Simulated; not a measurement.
Geometry optimisation, RKS LDA/6-31G*.

Input:

```yaml
crystal:
  periodic: [false, false, false]
  atoms:
    - { symbol: C, position_ang: [-0.8942, 0.4455, 0.6437] }
    - { symbol: C, position_ang: [-0.1036, 0.2684, -0.5835] }
    - { symbol: Cl, position_ang: [-0.6546, 1.1721, -1.9896] }
    - { symbol: C, position_ang: [1.0507, -0.5079, -0.7048] }
    - { symbol: O, position_ang: [1.5435, -1.3078, 0.2516] }
    - { symbol: H, position_ang: [-1.9793, 0.2109, 0.4351] }
    - { symbol: H, position_ang: [-0.5717, -0.0811, 1.5002] }
    - { symbol: H, position_ang: [-0.895, 1.5648, 0.9112] }
    - { symbol: H, position_ang: [1.5398, -0.6049, -1.5835] }
    - { symbol: H, position_ang: [1.0475, -1.2111, 1.1225] }
basis:
  gaussian: { orbitals: "6-31G*" }
hamiltonian:
  xc: lda
relax:
  f_tol: 0.015
  max_steps: 40
```

Launched with:

```bash
$ dft run input.yaml --threads 1 --pin off --max-ram 2048MiB --backend cpu --events-out ev --progress --plain --runs-dir out
```

Where does it end, and by what steps?

The run converged. After 5 steps the energy has fallen by 0.371 eV; H10 moved furthest, 0.06 Å.

| step | energy less start (eV) | largest force component (eV/Å) | accepted |
| --- | --- | --- | --- |
| 0 | 0.0000 | 4.436 | yes |
| 1 | -0.3310 | 0.973 | yes |
| 2 | -0.3634 | 0.414 | yes |
| 3 | -0.3698 | 0.143 | yes |
| 4 | -0.3705 | 0.060 | yes |
| 5 | -0.3706 | 0.006 | yes |

```xyz
10
Properties=species:S:1:pos:R:3
C -0.909 0.481 0.629
C -0.084 0.269 -0.582
Cl -0.598 1.158 -1.987
C 0.995 -0.522 -0.694
O 1.537 -1.280 0.280
H -1.963 0.190 0.457
H -0.546 -0.113 1.493
H -0.907 1.543 0.941
H 1.544 -0.615 -1.639
H 1.015 -1.162 1.104
```

The run took 14 s on 1 thread of Arm Neoverse V2, with other jobs on the host, peak memory 0.12 GiB.
